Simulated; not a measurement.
## 1T (CdI2-type) PdTe₂: properties by level of theory

| level (code) | lattice constant a (Å) | c axis length (Å) | formation enthalpy (eV/atom) |
|---|---|---|---|
| PBE | 4.102 | 5.210 | -0.328 |
| HSE06 | 4.062 | 5.133 | -0.410 |
| PBE0 | 4.059 | 5.159 | -0.399 |

Caveats: the cell comes from a level without a dispersion term, which matters for the spacing of layers, chains or molecules (PBE, HSE06, PBE0). The program's density-functional and Hartree–Fock values are scalar-relativistic unless marked +SOC, with PAW data made under PBE.

Computed values are for the static lattice.

The program is a quantum-chemistry and plane-wave code.
